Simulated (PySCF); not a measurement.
Gas-phase reaction: 3 Al(CH3)2OH + 2 AlO = 2 C3H8 + 5 AlOH

Energies from PySCF, thermal terms from the rigid-rotor harmonic-oscillator model, ideal gas at 1 bar. † marks an energy on the PBE0/def2-TZVP geometry and frequencies; other levels use their own. Open shells (unrestricted): AlO (multiplicity 2); the rest are closed-shell singlets. B3LYP is the form with VWN-RPA correlation. Al(CH3)2OH: computed as isolated molecules; such fragments, hydroxides, amides, oligomers or adducts are transient or little studied in the gas.

```json
[
 {"level": "B3LYP/def2-TZVP†", "ΔH°(298 K), kJ": "-131"},
 {"level": "BLYP/def2-TZVP†", "ΔH°(298 K), kJ": "-101"},
 {"level": "PBE0/def2-QZVP†", "ΔH°(298 K), kJ": "-116"},
 {"level": "PBE0/def2-TZVP", "ΔH°(298 K), kJ": "[?]"},
 {"level": "r2SCAN/def2-TZVP†", "ΔH°(298 K), kJ": "[?]"},
 {"level": "ωB97M-V/def2-TZVP†", "ΔH°(298 K), kJ": "-163"},
 {"level": "ωB97X-V/def2-TZVP†", "ΔH°(298 K), kJ": "[?]"}
]
```

Complete the blanks.


- PBE0/def2-TZVP, ΔH°(298 K), kJ: -117
- r2SCAN/def2-TZVP†, ΔH°(298 K), kJ: -11
- ωB97X-V/def2-TZVP†, ΔH°(298 K), kJ: -118
